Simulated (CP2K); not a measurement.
# C3H8O (methoxyethane) at MP2/6-31G(d) (spherical functions)

What is the vertical singlet–triplet gap of C3H8O (methoxyethane) at MP2/6-31G* (spherical functions)? 

The results are computed with CP2K 2026.2.

## (1) Starting point

C3H8O has 12 atoms, charge 0, and is taken as a singlet. As SMILES, `CCOC`. The coordinates come from a PBE0-D4/def2-TZVP relaxation. This is one conformer, not always the lowest.

Bond lengths: C1–C2 1.507 Å, C2–O3 1.405 Å, O3–C4 1.399 Å, C1–H5 1.092 Å, C1–H6 1.092 Å, C1–H7 1.092 Å, C2–H8 1.102 Å, C2–H9 1.102 Å, C4–H10 1.090 Å, C4–H11 1.100 Å, C4–H12 1.100 Å. Some angles: C1–C2–O3 108.9°, C2–O3–C4 112.4°, C1–C2–H8 110.6°, C1–C2–H9 110.6°, O3–C2–H8 109.9°, O3–C2–H9 109.9°, C2–C1–H5 110.6°, C2–C1–H6 110.6°, C2–C1–H7 110.4°, O3–C4–H10 107.7°.

## (2) The energy at MP2/6-31G(d) (spherical functions)

Contents of molecule.inp:

```
&GLOBAL
  PROJECT_NAME molecule
  RUN_TYPE ENERGY
  PRINT_LEVEL MEDIUM
&END GLOBAL

&FORCE_EVAL
  METHOD QUICKSTEP
  &DFT
    BASIS_SET_FILE_NAME ./6_31gs.basis
    POTENTIAL_FILE_NAME POTENTIAL
    CHARGE 0
    MULTIPLICITY 1
    &QS
      METHOD GAPW
      EPS_DEFAULT 1.0E-10
    &END QS
    &MGRID
      CUTOFF 280
      REL_CUTOFF 50
      NGRIDS 4
    &END MGRID
    &POISSON
      PERIODIC NONE
      POISSON_SOLVER MULTIPOLE
    &END POISSON
    &SCF
      SCF_GUESS ATOMIC
      EPS_SCF 1.0E-07
      MAX_SCF 80
      ADDED_MOS 5
      &DIAGONALIZATION
        ALGORITHM STANDARD
      &END DIAGONALIZATION
      &MIXING
        METHOD DIRECT_P_MIXING
        ALPHA 0.4
      &END MIXING
    &END SCF
    &XC
      &XC_FUNCTIONAL NONE
      &END XC_FUNCTIONAL
      &HF
        FRACTION 1
        &SCREENING
          EPS_SCHWARZ 1.0E-10
          SCREEN_ON_INITIAL_P F
        &END SCREENING
        &INTERACTION_POTENTIAL
          POTENTIAL_TYPE COULOMB
        &END INTERACTION_POTENTIAL
        &MEMORY
          MAX_MEMORY 1050
        &END MEMORY
      &END HF
      &WF_CORRELATION
        &MP2
          METHOD DIRECT_CANONICAL
        &END MP2
        MEMORY 900
      &END WF_CORRELATION
    &END XC
    &PRINT
      &MOMENTS
        PERIODIC F
        REFERENCE COM
        MAX_MOMENT 1
      &END MOMENTS
      &MO ON
        ENERGIES T
        OCCUPATION_NUMBERS T
        NDIGITS 6
        &EACH
          QS_SCF 0
        &END EACH
        ADD_LAST NUMERIC
      &END MO
      &LOWDIN ON
      &END LOWDIN
      &HIRSHFELD OFF
      &END HIRSHFELD
    &END PRINT
  &END DFT
  &SUBSYS
    &CELL
      ABC [angstrom] 11.9 9.3 10.3
      PERIODIC NONE
    &END CELL
    &COORD
      UNIT bohr
      C     -2.9336108     0.9529889     1.3866810
      C     -0.8016218    -0.5818467     0.2872384
      O      1.1837244     1.0523885    -0.3734099
      C      3.2452267    -0.2343260    -1.4121923
      H     -3.6165579     2.3326779     0.0134171
      H     -2.3026313     1.9702285     3.0670255
      H     -4.5049181    -0.2755221     1.9169382
      H     -1.4445066    -1.6304557    -1.3927282
      H     -0.1292573    -1.9925272     1.6631480
      H      4.6906782     1.1612367    -1.8687502
      H      4.0404234    -1.6113695    -0.0744552
      H      2.7185600    -1.2474082    -3.1484727
    &END COORD
    &TOPOLOGY
      &CENTER_COORDINATES
      &END CENTER_COORDINATES
    &END TOPOLOGY
    &KIND C
      BASIS_SET 6-31Gs
      POTENTIAL ALL
      LEBEDEV_GRID 194
      RADIAL_GRID 100
    &END KIND
    &KIND O
      BASIS_SET 6-31Gs
      POTENTIAL ALL
      LEBEDEV_GRID 194
      RADIAL_GRID 100
    &END KIND
    &KIND H
      BASIS_SET 6-31Gs
      POTENTIAL ALL
      LEBEDEV_GRID 194
      RADIAL_GRID 100
    &END KIND
  &END SUBSYS
&END FORCE_EVAL
```

Launch:

```
$ OMP_NUM_THREADS=1 cp2k.psmp molecule.inp > molecule.out
```

Log:

```text
CP2K| version string:                                       CP2K version 2026.2
[...]
 GLOBAL| Method name                                                        CP2K
[...]
 GLOBAL| Run type                                                         ENERGY
[...]
 DFT| Spin restricted Kohn-Sham (RKS) calculation                            RKS
 DFT| Multiplicity                                                             1
[...]
 DFT| Charge                                                                   0
[...]
 QS| Method:                                                                GAPW
[...]
 QS| Density cutoff [a.u.]:                                                140.0
[...]
 QS| Relative density cutoff [a.u.]:                                        25.0
[...]
                             - Atoms:                                         12
[...]
                             - Spherical basis functions:                     72
[...]
 Number of electrons:                                                         34
[...]
     1 P_Mix/Diag. 0.40E+00    2.8     0.44958743      -194.3905060095 -1.94E+02
[...]
    16 DIIS/Diag.  0.61E-07    0.4     0.00000002      -193.1013081745 -1.14E-13
  *** SCF run converged in    16 steps ***
[...]
  Overlap energy of the core charge distribution:               0.00000615803306
  Self energy of the core charge distribution:               -171.53215175597731
  Core Hamiltonian energy:                                    -24.32320992496268
  Hartree energy:                                              60.86085823020046
  Exchange-correlation energy:                                  0.00000000000000
  Hartree-Fock Exchange energy:                               -26.67988923846302
[...]
                     Mulliken Population Analysis
 #  Atom  Element  Kind  Atomic population                           Net charge
       1     C        1          6.504124                             -0.504124
       2     C        1          5.959242                              0.040758
       3     O        2          8.638375                             -0.638375
       4     C        1          6.149044                             -0.149044
       5     H        3          0.822486                              0.177514
       6     H        3          0.822439                              0.177561
       7     H        3          0.840866                              0.159134
       8     H        3          0.862044                              0.137956
       9     H        3          0.861895                              0.138105
      10     H        3          0.823612                              0.176388
      11     H        3          0.857969                              0.142031
      12     H        3          0.857905                              0.142095
[...]
  Dipole moment [Debye]
    X=  0.1059662E-01 Y= -0.1378919E+01 Z= -0.1684686E+00  Total=      1.3892125
[...]
 ENERGY| Total FORCE_EVAL ( QS ) energy [hartree]           -193.674866243940244
[...]
```

Run time: 14 s. Hardware: 1 thread of AMD EPYC 7R32 (Zen 2), shared host; peak memory 0.63 GiB.

## (3) The triplet

Contents of molecule.xyz:

```xyz
12

C     -1.552400     0.504300     0.733800
C     -0.424200    -0.307900     0.152000
O      0.626400     0.556900    -0.197600
C      1.717300    -0.124000    -0.747300
H     -1.913800     1.234400     0.007100
H     -1.218500     1.042600     1.623000
H     -2.383900    -0.145800     1.014400
H     -0.764400    -0.862800    -0.737000
H     -0.068400    -1.054400     0.880100
H      2.482200     0.614500    -0.988900
H      2.138100    -0.852700    -0.039400
H      1.438600    -0.660100    -1.666100
```

Contents of molecule.inp:

```
&FORCE_EVAL
  METHOD QUICKSTEP
  &DFT
    BASIS_SET_FILE_NAME ./6_31gs.basis
    POTENTIAL_FILE_NAME POTENTIAL
    MULTIPLICITY 3
    LSD T
    &QS
      METHOD GAPW
      EPS_DEFAULT 1.0E-10
    &END QS
    &MGRID
      CUTOFF 280
      REL_CUTOFF 50
      NGRIDS 4
    &END MGRID
    &POISSON
      PERIODIC NONE
      POISSON_SOLVER MULTIPOLE
    &END POISSON
    &SCF
      SCF_GUESS ATOMIC
      EPS_SCF 1.0E-06
      MAX_SCF 30
      &OT
        MINIMIZER DIIS
        PRECONDITIONER FULL_ALL
      &END OT
      &OUTER_SCF
        EPS_SCF 1.0E-06
        MAX_SCF 8
      &END OUTER_SCF
    &END SCF
    &XC
      &XC_FUNCTIONAL NONE
      &END XC_FUNCTIONAL
      &HF
        FRACTION 1
        &SCREENING
          EPS_SCHWARZ 1.0E-10
        &END SCREENING
        &MEMORY
          MAX_MEMORY 1050
        &END MEMORY
      &END HF
      &WF_CORRELATION
        &MP2
          METHOD DIRECT_CANONICAL
        &END MP2
        MEMORY 900
      &END WF_CORRELATION
    &END XC
    &PRINT
      &MOMENTS
        PERIODIC F
        REFERENCE COM
        MAX_MOMENT 1
      &END MOMENTS
      &MO_CUBES
        NLUMO 1
        NHOMO -1
        WRITE_CUBE F
      &END MO_CUBES
      &LOWDIN ON
      &END LOWDIN
      &HIRSHFELD OFF
      &END HIRSHFELD
    &END PRINT
  &END DFT
  &SUBSYS
    &CELL
      ABC 11.9 9.3 10.3
      PERIODIC NONE
    &END CELL
    &TOPOLOGY
      COORD_FILE_NAME molecule.xyz
      COORD_FILE_FORMAT XYZ
      &CENTER_COORDINATES
      &END CENTER_COORDINATES
    &END TOPOLOGY
    &KIND C
      BASIS_SET 6-31Gs
      POTENTIAL ALL
      LEBEDEV_GRID 194
      RADIAL_GRID 100
    &END KIND
    &KIND O
      BASIS_SET 6-31Gs
      POTENTIAL ALL
      LEBEDEV_GRID 194
      RADIAL_GRID 100
    &END KIND
    &KIND H
      BASIS_SET 6-31Gs
      POTENTIAL ALL
      LEBEDEV_GRID 194
      RADIAL_GRID 100
    &END KIND
  &END SUBSYS
&END FORCE_EVAL

&GLOBAL
  PROJECT_NAME molecule
  RUN_TYPE ENERGY
  PRINT_LEVEL MEDIUM
&END GLOBAL
```

Launch:

```
$ OMP_NUM_THREADS=1 cp2k.psmp -i molecule.inp > molecule.out 2>&1
```

Log, shortened:

```text
CP2K| version string:                                       CP2K version 2026.2
[...]
 GLOBAL| Method name                                                        CP2K
[...]
 GLOBAL| Run type                                                         ENERGY
[...]
 DFT| Spin unrestricted (spin-polarized) Kohn-Sham calculation               UKS
 DFT| Multiplicity                                                             3
[...]
 DFT| Charge                                                                   0
[...]
 QS| Method:                                                                GAPW
[...]
 QS| Density cutoff [a.u.]:                                                140.0
[...]
 QS| Relative density cutoff [a.u.]:                                        25.0
[...]
                             - Atoms:                                         12
[...]
                             - Spherical basis functions:                     72
[...]
 Number of electrons:                                                         18
[...]
     1 OT DIIS     0.15E+00    2.9     0.25595096      -174.0973705074 -1.74E+02
[...]
     7 OT DIIS     0.15E+00    0.7     0.00000090      -192.7813548289 -1.33E-08
  *** SCF run converged in     7 steps ***
[...]
  Overlap energy of the core charge distribution:               0.00000615803286
  Self energy of the core charge distribution:               -171.53215175597731
  Core Hamiltonian energy:                                    -24.27217712518051
  Hartree energy:                                              61.00797823513417
  Exchange-correlation energy:                                  0.00000000000000
  Hartree-Fock Exchange energy:                               -26.57555282949573
[...]
                     Mulliken Population Analysis
 #  Atom  Element  Kind  Atomic population (alpha,beta) Net charge  Spin moment
       1     C        1         3.226450     3.262626    -0.489076    -0.036176
       2     C        1         3.181496     3.008761    -0.190257     0.172736
       3     O        2         4.440584     3.585295    -0.025879     0.855288
       4     C        1         3.386329     3.085342    -0.471671     0.300988
[...]
  Dipole moment [Debye]
    X= -0.4010683E+00 Y=  0.2138162E+00 Z=  0.1984351E+00  Total=      0.4959331
[...]
 HOMO - LUMO gap [eV] :   14.049444
[...]
 ENERGY| Total FORCE_EVAL ( QS ) energy [hartree]           -193.345031058484750
[...]
```

Wall time 60 s (1 thread of AMD EPYC 7R32 (Zen 2), shared host); peak memory 0.65 GiB.

## (4) Summary of results

At MP2/6-31G* (spherical functions):

| quantity | value |
| --- | --- |
| singlet: total energy | -193.67487 Eh |
| singlet: dipole moment (of the density that the program reports) | 1.39 D |
| singlet: HOMO energy (Hartree–Fock orbitals) | -11.29 eV |
| singlet: LUMO energy (Hartree–Fock orbitals) | 6.42 eV |
| singlet: HOMO–LUMO gap (Hartree–Fock orbitals) | 17.71 eV |
| singlet: correlation energy | -573.6 mEh |
| triplet: total energy | -193.34503 Eh |
| triplet: dipole moment (of the density that the program reports) | 0.50 D |
| triplet: HOMO energy (Hartree–Fock orbitals) (highest over α and β) | -0.54 eV |
| triplet: LUMO energy (Hartree–Fock orbitals) (lowest over α and β) | 0.56 eV |
| triplet: correlation energy | -563.7 mEh |
| triplet: ⟨S²⟩ of the reference determinant | 2.015 |
| vertical energy of the triplet above the singlet | 8.975 eV |

**Reading.** At this shape the triplet lies 8.98 eV (866 kJ/mol) above the singlet.
